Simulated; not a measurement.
The input, for the program:

```yaml
crystal:
  periodic: [false, false, false]
  atoms:
    - {symbol: Cl, position_ang: [-0.027243, -0.247938, 2.026266]}
    - {symbol: C, position_ang: [-0.028076, 0.834092, 0.683897]}
    - {symbol: Ga, position_ang: [0.019888, -0.044498, -1.163054]}
    - {symbol: H, position_ang: [-0.082889, 1.859884, 1.032108]}
basis:
  gaussian: {orbitals: cc-pVDZ}
magnetization: {spin_polarized: true, initial_magnetization: 1}
correlation: {method: ccsdt_q, electrons: outside_noble_gas}
```

```sh
$ dft run in.yaml --threads 1 --pin off --events-out ev --progress --plain --max-ram 2393MiB
```

Task: Roughly how long does this take on 1 thread of Arm Neoverse V2, shared host, and how much host memory?

Result: 3.1 min wall and 0.93 GiB.

```
1258 factors; integrals over basis functions are off by at most 1.8e-7 eV
mean field evaluation 1: about -65880.8608 eV, gradient 9.9e0 eV
mean field evaluation 2: about -65880.9045 eV, gradient 9.9e0 eV
mean field evaluation 4: about -65881.9094 eV, gradient 2.0e0 eV
mean field evaluation 8: about -65881.9740 eV, gradient 3.9e-1 eV
mean field evaluation 16: about -65881.9795 eV, gradient 3.1e-6 eV
mean field evaluation 32: about -65881.9790 eV, gradient 5.7e-2 eV
mean field evaluation 64: about -65878.6646 eV, gradient 6.6e0 eV
mean field evaluation 96: about -65880.0211 eV, gradient 1.0e-3 eV
mean field evaluation 128: about -65879.4638 eV, gradient 3.8e-1 eV
mean field evaluation 160: about -65878.5398 eV, gradient 1.5e-2 eV
...
cycle  13  -9.20211673 eV  change    3.3e-5 eV  update   8.7e-5
cycle  14  -9.20215093 eV  change   -3.4e-5 eV  update   6.0e-5
cycle  15  -9.20219319 eV  change   -4.2e-5 eV  update   3.7e-5
cycle  16  -9.20220295 eV  change   -9.8e-6 eV  update   2.2e-5
cycle  17  -9.20220668 eV  change   -3.7e-6 eV  update   1.3e-5
cycle  18  -9.20220620 eV  change    4.8e-7 eV  update   8.5e-6
cycle  19  -9.20220628 eV  change   -7.5e-8 eV  update   5.7e-6
cycle  20  -9.20220948 eV  change   -3.2e-6 eV  update   2.9e-6
cycle  21  -9.20221164 eV  change   -2.2e-6 eV  update   1.8e-6
cycle  22  -9.20221189 eV  change   -2.5e-7 eV  update   1.3e-6
perturbative correction -0.02109951 eV, -0.0007753928 hartree
Total energy: -65891.20279896 eV, -2421.4570402004 hartree
```
